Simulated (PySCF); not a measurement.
**CH3AlO (SMILES [CH3][Al]=[O]) at MP2/pc-1**

Aim: the vertical ionisation energy of CH3AlO at MP2/pc-1, from 2 runs. The job is set up through a Python script.

The calculation is run with PySCF 2.14.0.

### 1 The molecule

CH3AlO: 6 atoms, total charge 0, spin state singlet. As SMILES, `[CH3][Al]=[O]`. The coordinates come from a PBE0-D4/def2-TZVP relaxation.

Bond lengths: C1–Al2 1.935 Å, Al2–O3 1.596 Å, C1–H4 1.092 Å, C1–H5 1.092 Å, C1–H6 1.092 Å. Angles: C1–Al2–O3 180.0°, Al2–C1–H4 110.5°, Al2–C1–H5 110.5°, Al2–C1–H6 110.5°, H4–C1–H5 108.4°, H4–C1–H6 108.4°, H5–C1–H6 108.4°.

### 2 A single-point energy at MP2/pc-1

File input.py:

```python
from pyscf import gto, scf, mp

mol = gto.Mole()
mol.atom = '''
C     -0.412500     0.498200    -0.315400
Al     0.696700    -0.841400     0.532500
O      1.611700    -1.946300     1.232100
H      0.065200     1.479100    -0.263900
H     -1.383600     0.560900     0.180800
H     -0.577400     0.249400    -1.366100
'''
mol.charge = 0
mol.basis = 'pc-1'
mol.spin = 0
mol.verbose = 4
mol.max_memory = 1860
mol.build()

myscf = scf.RHF(mol)
myscf.conv_tol = 1e-10
myscf.kernel()
if not myscf.converged:
    myscf = myscf.newton().run(myscf.mo_coeff, myscf.mo_occ)

pt = mp.MP2(myscf, frozen=7).run()
energy = pt.e_tot
print(f'total energy: {energy:.8f} hartree')
```

Launch:

```console
$ OMP_NUM_THREADS=1 python input.py
```

The log of the run:

```text
PySCF version 2.14.0

[INPUT] num. atoms = 6
[INPUT] num. electrons = 30
[INPUT] charge = 0
[INPUT] spin (= nelec alpha-beta = 2S) = 0
[INPUT] symmetry False subgroup None
[INPUT] Mole.unit = angstrom
[INPUT] Symbol           X                Y                Z      unit          X                Y                Z       unit  Magmom
[INPUT]  1 C     -0.412500000000   0.498200000000  -0.315400000000 AA   -0.779512026383   0.941461555258  -0.596019619688 Bohr   0.0
[INPUT]  2 Al     0.696700000000  -0.841400000000   0.532500000000 AA    1.316572190984  -1.590015561209   1.006279161331 Bohr   0.0
[INPUT]  3 O      1.611700000000  -1.946300000000   1.232100000000 AA    3.045671594962  -3.677973956241   2.328331558077 Bohr   0.0
[INPUT]  4 H      0.065200000000   1.479100000000  -0.263900000000 AA    0.123210143322   2.795093910844  -0.498698724273 Bohr   0.0
[INPUT]  5 H     -1.383600000000   0.560900000000   0.180800000000 AA   -2.614625065948   1.059947383269   0.341662483321 Bohr   0.0
[INPUT]  6 H     -0.577400000000   0.249400000000  -1.366100000000 AA   -1.091127864324   0.471297695467  -2.581554858768 Bohr   0.0

nuclear repulsion = 83.9095532175337
number of shells = 15
number of NR pGTOs = 109
number of NR cGTOs = 61
basis = pc-1
ecp = {}

******** <class 'pyscf.scf.hf.RHF'> ********
method = RHF
initial guess = minao
damping factor = 0
level_shift factor = 0
DIIS = <class 'pyscf.scf.diis.CDIIS'>
diis_start_cycle = 1
diis_space = 8
diis_damp = 0
SCF conv_tol = 1e-10
SCF conv_tol_grad = None
SCF max_cycles = 50
direct_scf = True
direct_scf_tol = 1e-13
Set gradient conv threshold to 1e-05
Initial guess from minao.
init E= -356.220876845042
  HOMO = -0.379166065286216  LUMO = -0.0496282774732055  gap/eV = 8.96718
cycle= 1 E= -356.133258793134  delta_E= 0.0876  |g|= 0.865  |ddm|= 2.02
  HOMO = -0.181168289236509  LUMO = 0.0426911247913293  gap/eV = 6.09152
cycle= 2 E= -356.064217180337  delta_E= 0.069  |g|=  1.1  |ddm|= 1.53
  HOMO = -0.389601470624617  LUMO = 0.0472718505712102  gap/eV = 11.88793
cycle= 3 E= -356.329391666559  delta_E= -0.265  |g|= 0.0727  |ddm|= 0.905
  HOMO = -0.388572502971181  LUMO = 0.0629861532091924  gap/eV = 12.28754
cycle= 4 E= -356.331941158122  delta_E= -0.00255  |g|= 0.0193  |ddm|= 0.111
  HOMO = -0.388836972149538  LUMO = 0.0612367870129407  gap/eV = 12.24713
cycle= 5 E= -356.332165850995  delta_E= -0.000225  |g|= 0.00775  |ddm|= 0.0322
  HOMO = -0.388428783584447  LUMO = 0.0612104567791976  gap/eV = 12.23531
cycle= 6 E= -356.332211149714  delta_E= -4.53e-05  |g|= 0.00204  |ddm|= 0.0179
  HOMO = -0.388464804069814  LUMO = 0.0608713945606589  gap/eV = 12.22706
cycle= 7 E= -356.332215535136  delta_E= -4.39e-06  |g|= 0.000585  |ddm|= 0.00613
  HOMO = -0.3884773993627  LUMO = 0.0608508404479977  gap/eV = 12.22684
cycle= 8 E= -356.332215944271  delta_E= -4.09e-07  |g|= 0.000206  |ddm|= 0.00176
  HOMO = -0.388452327298871  LUMO = 0.0608414575907208  gap/eV = 12.22591
cycle= 9 E= -356.332216006996  delta_E= -6.27e-08  |g|= 5.02e-05  |ddm|= 0.000868
  HOMO = -0.388436348677883  LUMO = 0.0608371482663426  gap/eV = 12.22535
cycle= 10 E= -356.332216009879  delta_E= -2.88e-09  |g|= 8.02e-06  |ddm|= 0.000196
  HOMO = -0.388433381429592  LUMO = 0.0608382413171769  gap/eV = 12.22530
cycle= 11 E= -356.332216009925  delta_E= -4.62e-11  |g|= 1.5e-06  |ddm|= 2.3e-05
  HOMO = -0.388432989099078  LUMO = 0.0608381831594449  gap/eV = 12.22529
Extra cycle  E= -356.332216009923  delta_E= 2.27e-12  |g|= 8.82e-07  |ddm|= 2.01e-06
converged SCF energy = -356.332216009923

******** <class 'pyscf.mp.mp2.RMP2'> ********
nocc = 8, nmo = 54
frozen orbitals 7
E(RMP2) = -356.738878829691  E_corr = -0.406662819768651
E(SCS-RMP2) = -356.731786506148  E_corr = -0.399570496225505
E_corr(same-spin) = -0.10202871634255
E_corr(oppo-spin) = -0.304634103426101
total energy: -356.73887883 hartree
```

It took 1.1 s on 1 thread of Arm Neoverse V1, shared host; peak memory 0.13 GiB.

### 3 The doublet cation, same level

File geometry.xyz:

```xyz
6

C     -0.412500     0.498200    -0.315400
Al     0.696700    -0.841400     0.532500
O      1.611700    -1.946300     1.232100
H      0.065200     1.479100    -0.263900
H     -1.383600     0.560900     0.180800
H     -0.577400     0.249400    -1.366100
```

File run.py:

```python
from pyscf import gto, scf, mp

molecule = gto.M(
    atom='geometry.xyz',
    max_memory=1860,
    basis='pc-1',
    verbose=4,
    spin=1,
    charge=1,
)

mf = scf.UHF(molecule)
mf.conv_tol = 1e-10
mf.kernel()
if not mf.converged:
    mf = mf.newton().run(mf.mo_coeff, mf.mo_occ)

pt = mp.MP2(mf, frozen=7).run()
e_tot = pt.e_tot
print('E(%s) = %.9f' % ('MP2', e_tot))
```

Launch:

```console
$ OMP_NUM_THREADS=1 python run.py
```

The log of the run:

```text
PySCF version 2.14.0

[INPUT] num. atoms = 6
[INPUT] num. electrons = 29
[INPUT] charge = 1
[INPUT] spin (= nelec alpha-beta = 2S) = 1
[INPUT] symmetry False subgroup None
[INPUT] Mole.unit = angstrom
[INPUT] Symbol           X                Y                Z      unit          X                Y                Z       unit  Magmom
[INPUT]  1 C     -0.412500000000   0.498200000000  -0.315400000000 AA   -0.779512026383   0.941461555258  -0.596019619688 Bohr   0.0
[INPUT]  2 Al     0.696700000000  -0.841400000000   0.532500000000 AA    1.316572190984  -1.590015561209   1.006279161331 Bohr   0.0
[INPUT]  3 O      1.611700000000  -1.946300000000   1.232100000000 AA    3.045671594962  -3.677973956241   2.328331558077 Bohr   0.0
[INPUT]  4 H      0.065200000000   1.479100000000  -0.263900000000 AA    0.123210143322   2.795093910844  -0.498698724273 Bohr   0.0
[INPUT]  5 H     -1.383600000000   0.560900000000   0.180800000000 AA   -2.614625065948   1.059947383269   0.341662483321 Bohr   0.0
[INPUT]  6 H     -0.577400000000   0.249400000000  -1.366100000000 AA   -1.091127864324   0.471297695467  -2.581554858768 Bohr   0.0

nuclear repulsion = 83.9095532175337
number of shells = 15
number of NR pGTOs = 109
number of NR cGTOs = 61
basis = pc-1
ecp = {}

[... 105 lines left out ...]
converged SCF energy = -356.019872480363  <S^2> = 0.76540871  2S+1 = 2.0153498
[... 1 line left out ...]
******** <class 'pyscf.mp.ump2.UMP2'> ********
nocc = (np.int64(8), np.int64(7)), nmo = (54, 54)
frozen orbitals 7
E(UMP2) = -356.34839276541  E_corr = -0.328520285046392
E(SCS-UMP2) = -356.347716520052  E_corr = -0.32784403968846
E_corr(same-spin) = -0.0765926565775506
E_corr(oppo-spin) = -0.251927628468841
E(MP2) = -356.348392765
```

Wall time 1.6 s (1 thread of Arm Neoverse V1, shared host); peak memory 0.14 GiB.

### 4 Outcome

Level: MP2/pc-1, 7 core orbitals frozen.

| quantity | value |
| --- | --- |
| singlet CH3AlO: total energy | -356.73888 Eh |
| singlet CH3AlO: dipole moment (Hartree–Fock density) | 6.46 D |
| singlet CH3AlO: HOMO energy (Hartree–Fock orbitals) | -10.57 eV |
| singlet CH3AlO: LUMO energy (Hartree–Fock orbitals) | 1.66 eV |
| singlet CH3AlO: HOMO–LUMO gap (Hartree–Fock orbitals) | 12.23 eV |
| singlet CH3AlO: correlation energy (7 core orbitals frozen) | -406.7 mEh |
| doublet cation: total energy | -356.34839 Eh |
| doublet cation: HOMO energy (Hartree–Fock orbitals) (highest over α and β) | -19.14 eV |
| doublet cation: LUMO energy (Hartree–Fock orbitals) (lowest over α and β) | -6.58 eV |
| doublet cation: correlation energy (7 core orbitals frozen) | -328.5 mEh |
| doublet cation: ⟨S²⟩ of the reference determinant | 0.765 |
| vertical ionisation energy (to the doublet cation) | 10.626 eV |

**Reading.** The vertical ionisation energy comes to 10.63 eV (1025 kJ/mol). Mulliken charges (doublet cation) of the mean-field density run from -0.62 on C1 to +1.45 on Al2.
